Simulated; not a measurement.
The input (input.yaml):

```yaml
crystal:
  periodic: [false, false, false]
  atoms:
    - { symbol: Al, position_ang: [0.0, 0.0, 0.0] }
    - { symbol: F, position_ang: [0.0, 0.0, 2.04] }
    - { symbol: H, position_ang: [1.351, 0.0, -0.78] }
    - { symbol: H, position_ang: [-1.351, 0.0, -0.78] }
    - { symbol: P, position_ang: [0.1078, -2.446, 0.8135] }
    - { symbol: H, position_ang: [-0.6605, -3.268, -0.0528] }
    - { symbol: H, position_ang: [1.4574, -2.8876, 0.8103] }
    - { symbol: H, position_ang: [0.0528, -1.198, 1.9406] }
basis:
  gaussian: { orbitals: "6-31G*" }
hamiltonian:
  xc: b3lyp
relax:
  f_tol: 0.15
  max_steps: 25
  restrain:
    - { distance: [0, 4], at: 3.48, k: 30.0 }
    - { distance: [7, 1], at: 2.12, k: 30.0 }
    - { distance: [0, 1], at: 1.69, k: 30.0 }
    - { distance: [7, 4], at: 1.42, k: 30.0 }
```

Command:

```bash
$ dft run input.yaml --threads 1 --pin off --max-ram 2048MiB --backend cpu --events-out ev --progress --plain --runs-dir out
```

Hardware: 1 thread of Arm Neoverse V2, with other jobs on the host.

Question: Roughly how long does this run take, and how much memory?

Answer: 19 s, with a peak of 0.13 GiB, for 7 ionic steps.
